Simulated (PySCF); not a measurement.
Molecule: `Cc1ccns1`, C4H5NS.

Geometry (Å), atoms numbered from 1 in this order:
```xyz
11

C    -1.693    0.415    0.298
C    -0.230    0.181    0.222
C     0.490   -0.531   -0.697
C     1.863   -0.492   -0.385
N     2.192    0.189    0.678
S     0.871    0.834    1.386
H    -2.095    0.031    1.235
H    -1.912    1.481    0.254
H    -2.195   -0.083   -0.529
H     0.070   -1.050   -1.538
H     2.643   -0.972   -0.951
```

Frames of a GFN2-xTB Langevin trajectory at 200 K; GIAO PBE0/pcSseg-1 shieldings in PySCF, gas phase, non-relativistic; equivalent atoms averaged within each frame.

Chemical shifts δ = σref − σ; TMS for 13C (σref 186.93), 1H (σref 31.72); NH3 for 15N (σref 267.73); 33S (σref 503.73) vs CS2, all at this level. The references are static minima.

How do the shifts (ppm) fluctuate along the trajectory?

Results:


```tsv
time (fs)	C2	C4	C3	C1	N5	S6	H11	H10	H7/H8/H9
optimised geometry	176.4	160.3	126.6	15.9	346.0	398	8.30	7.02	2.80
250	168.5	164.4	130.8	11.9	331.7	404	8.48	7.40	2.66
425	179.8	158.2	128.7	19.9	323.9	377	7.80	7.13	3.30
625	177.6	161.1	130.5	12.0	372.3	439	8.86	6.81	2.75
800	177.4	156.7	128.5	21.0	355.8	400	8.13	7.48	3.44
1000	198.6	161.6	131.5	22.0	369.0	460	9.30	7.35	3.90
mean of frames	180.4	160.4	130.0	17.4	350.6	416	8.52	7.24	3.21
standard deviation	11.1	3.1	1.3	5.0	21.9	33	0.59	0.27	0.51
```

5 frames give an uncertainty of the mean of about the standard deviation over 2.2 at best, since frames this close in time may not be independent; classical motion lacks zero-point vibration, and the reference would need the same averaging.

Run times: 6 timed runs behind this (PBE0/pcSseg-1 NMR shielding; inputs of 11 atoms) needed 13 to 29 s of wall time each (median 25 s), on one thread of Intel Xeon at 2.5 GHz (where recorded). Some hosts were shared with other jobs, which can slow a run.
